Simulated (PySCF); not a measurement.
Ionisation energies (eV) were calculated with PySCF 2.14 by MP2 (valence), LDA, PBE0, in another order, as differences of total energies without spin-orbit coupling. The measured values are between term centres (NIST).

```tsv
species	measured	A	B	C
N (aug-cc-pVDZ, non-relativistic)	14.545	14.478	14.733	15.019
Al⁺ (aug-cc-pVDZ-DK, spin-free X2C)	18.829	18.263	18.728	18.954
Mn⁺ (aug-cc-pVDZ-DK, spin-free X2C)	15.640	15.292	15.938	16.447
Se (aug-cc-pVDZ-DK, spin-free X2C)	9.635	9.021	9.610	9.877
Br⁺ (aug-cc-pVDZ-DK, spin-free X2C)	21.409	20.644	21.352	21.637
Sn (aug-cc-pVDZ-PP with ECP28MDF, ECP)	7.389	7.087	7.310	7.416
Hg (aug-cc-pVDZ-PP with ECP60MDF, ECP)	10.438	10.365	10.216	10.931
Ra (aug-cc-pVDZ-X2C, spin-free X2C)	5.278	4.698	5.211	5.492
```

Problem. Which column is which method?

Solution. A is MP2 (valence) (mean error -0.41 eV); B is PBE0 (mean error -0.01 eV); C is LDA (mean error 0.33 eV). Valence MP2 in a finite basis recovers only part of the missing correlation, so it stays below experiment on average. PBE0, with a quarter of exact exchange, lies close to experiment on average. LDA overbinds the outer electron and comes out highest.
